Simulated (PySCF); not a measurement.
**C2H2O2 (glyoxal): levels of theory compared**

We compute a comparison of 6 runs (HF/STO-3G, HF/3-21G, B3LYP/6-31G*, B2PLYP/aug-cc-pVDZ, wB97M-V/aug-cc-pVDZ, SCS-MP2/aug-cc-pVDZ) of C2H2O2 (glyoxal). The job is set up through a Python script.

Program for the calculation: PySCF 2.14.0.

1 further run of the same task is left out (set aside as unsound or not needed).

### Step 1. The molecule

The species is C2H2O2 (6 atoms), meant as a singlet with charge 0. As SMILES, `O=CC=O`. The C2–H5 distance was set to 2.438 Å, away from the relaxed value. At this shape a bond of the SMILES string is far longer than usual.

Bond lengths: O1–C2 1.197 Å, C2–C3 1.519 Å, C3–O4 1.197 Å, C3–H6 1.108 Å. Angles: O1–C2–C3 121.5°, C2–C3–O4 121.5°, C2–C3–H6 114.8°, O4–C3–H6 123.7°.

### Step 2. A single-point energy at HF/STO-3G (run 1)

run.py reads:

```python
from pyscf import gto

mol = gto.M(
    atom='''
O      0.972757    -1.596726    -1.467238
C      0.356987    -0.972056    -0.652128
C     -0.689613    -1.632326     0.228852
O     -1.303183    -1.008276     1.046092
H      0.661710     1.415330    -0.264310
H     -0.829713    -2.717036     0.051032
''',
    charge=0,
    verbose=3,
    spin=0,
    max_memory=1860,
    basis='sto-3g',
)

mf = mol.RHF()
mf.conv_tol = 1e-10
mf.kernel()
if not mf.converged:
    mf = mf.newton().run(mf.mo_coeff, mf.mo_occ)

energy = mf.e_tot
print('Final energy', energy)
```

The run is started by

```
$ OMP_NUM_THREADS=1 python run.py
```

What it wrote:

```text
converged SCF energy = -223.287963727427
Final energy -223.28796372742733
```

Wall time 0.8 s (1 thread of Arm Neoverse V1, shared host); peak memory 0.12 GiB.

### Step 3. A single-point energy at HF/3-21G (run 2)

mol.xyz reads:

```xyz
6

O      0.972757    -1.596726    -1.467238
C      0.356987    -0.972056    -0.652128
C     -0.689613    -1.632326     0.228852
O     -1.303183    -1.008276     1.046092
H      0.661710     1.415330    -0.264310
H     -0.829713    -2.717036     0.051032
```

job.py reads:

```python
from pyscf import gto, scf

mol = gto.M(
    atom='mol.xyz',
    basis='3-21g',
    max_memory=1860,
    charge=0,
    verbose=3,
    spin=0,
)

mf = scf.RHF(mol)
mf.conv_tol = 1e-10
mf.kernel()
if not mf.converged:
    mf = mf.newton().run(mf.mo_coeff, mf.mo_occ)

energy = mf.e_tot
print(f'total energy: {energy:.8f} hartree')
```

The run is started by

```
$ OMP_NUM_THREADS=1 python job.py
```

What it wrote:

```text
converged SCF energy = -225.097121754343
total energy: -225.09712175 hartree
```

It took 0.68 s on 1 thread of Arm Neoverse V1, shared host; peak memory 0.1 GiB.

Runs 3 to 4 aren't shown in full; the table further down has their settings and results.

### Step 4. A single-point energy at wB97M-V/aug-cc-pVDZ (run 5)

input.py reads:

```python
from pyscf import gto, dft

molecule = gto.M(
    atom='''
O      1.838244    -3.017375    -2.772678
C      0.674608    -1.836920    -1.232343
C     -1.303180    -3.084649     0.432468
O     -2.462659    -1.905365     1.976827
H      1.250451     2.674586    -0.499474
H     -1.567930    -5.134454     0.096437
''',
    basis='aug-cc-pvdz',
    max_memory=1860,
    verbose=3,
    unit='bohr',
    charge=0,
)

calc0 = dft.RKS(molecule, xc='wb97m-v')
calc0.grids.level = 5
calc0.conv_tol = 1e-10
calc0.nlcgrids.level = 1
calc0.kernel()
if not calc0.converged:
    calc0 = calc0.newton().run(calc0.mo_coeff, calc0.mo_occ)

etot = calc0.e_tot
print('Final energy', etot)
```

The run is started by

```
$ OMP_NUM_THREADS=1 python input.py
```

What it wrote:

```text
converged SCF energy = -227.623980685866
Final energy -227.62398068586634
```

It took 1.7 min on 1 thread of Arm Neoverse V1, shared host; peak memory 0.63 GiB.

### Step 5. The energy at SCS-MP2/aug-cc-pVDZ (run 6)

run.py reads:

```python
from pyscf import gto, mp

mol = gto.Mole()
mol.atom = '''
O        0.972757      -1.596726      -1.467238
C        0.356987      -0.972056      -0.652128
C       -0.689613      -1.632326       0.228852
O       -1.303183      -1.008276       1.046092
H        0.661710       1.415330      -0.264310
H       -0.829713      -2.717036       0.051032
'''
mol.verbose = 3
mol.basis = 'aug-cc-pvdz'
mol.max_memory = 1860
mol.charge = 0
mol.build()

calc0 = mol.RHF()
calc0.conv_tol = 1e-10
calc0.kernel()
if not calc0.converged:
    calc0 = calc0.newton().run(calc0.mo_coeff, calc0.mo_occ)

pt = mp.MP2(calc0, frozen=4).run()
e_final = calc0.e_tot + 1.2 * pt.e_corr_os + pt.e_corr_ss / 3
print(f'total energy: {e_final:.8f} hartree')
```

The run is started by

```
$ OMP_NUM_THREADS=1 python run.py
```

What it wrote:

```text
converged SCF energy = -226.427427655245
E(RMP2) = -227.120649383959  E_corr = -0.69322172871333
E(SCS-RMP2) = -227.104343248593  E_corr = -0.676915593347365
total energy: -227.10434325 hartree
```

Run time: 3.9 s. Hardware: 1 thread of Arm Neoverse V1, shared host; peak memory 0.31 GiB.

### Step 6. All runs side by side

```
run                               level  integration grid  frozen core orbitals  energy (Eh)  dipole moment (D) of the reference  HOMO energy (eV)  LUMO energy (eV)  wall time
  1                           HF/STO-3G                 –                     –  -223.287964                                1.68             -5.39              2.87      0.8 s
  2                            HF/3-21G                 –                     –  -225.097122                                2.16             -8.79             -0.14     0.68 s
  3  B3LYP/6-31G* (spherical functions)                 5                     –  -227.661491                                2.53             -6.57             -3.65       10 s
  4                  B2PLYP/aug-cc-pVDZ                 5                     4  -227.511139                                2.48             -7.94             -2.61       23 s
  5                 wB97M-V/aug-cc-pVDZ                 5                     –  -227.623981                                2.46             -8.98             -1.75    1.7 min
  6                 SCS-MP2/aug-cc-pVDZ                 –                     4  -227.104343                                2.50             -9.27             -0.78      3.9 s
```

### Step 7. Results

| quantity | value |
| --- | --- |
| run 6: total energy | -227.10434 Eh |
| run 6: dipole moment (Hartree–Fock density) | 2.50 D |
| run 6: HOMO energy (Hartree–Fock orbitals) | -9.27 eV |
| run 6: LUMO energy (Hartree–Fock orbitals) | -0.78 eV |
| run 6: HOMO–LUMO gap (Hartree–Fock orbitals) | 8.49 eV |
| run 6: correlation energy (4 core orbitals frozen) | -676.9 mEh |

**Reading.** Over runs 1, 2, 3, 4, 5 the dipole moment (its size) runs from 1.68 D (HF/STO-3G) to 2.53 D (B3LYP/6-31G*). The two ends differ in method and basis. Over runs 1, 2, 3, 4, 5 the HOMO–LUMO gap runs from 2.92 eV (B3LYP/6-31G*) to 8.65 eV (HF/3-21G). Totals of different functionals can't be ranked against each other. In run 1 the basis is minimal, so the values are rough. In runs 1, 2, 3, 4, 5, 6 a closed-shell determinant meets a far-stretched bond, which it describes badly. All runs together took 2.4 min, the longest 1.7 min.
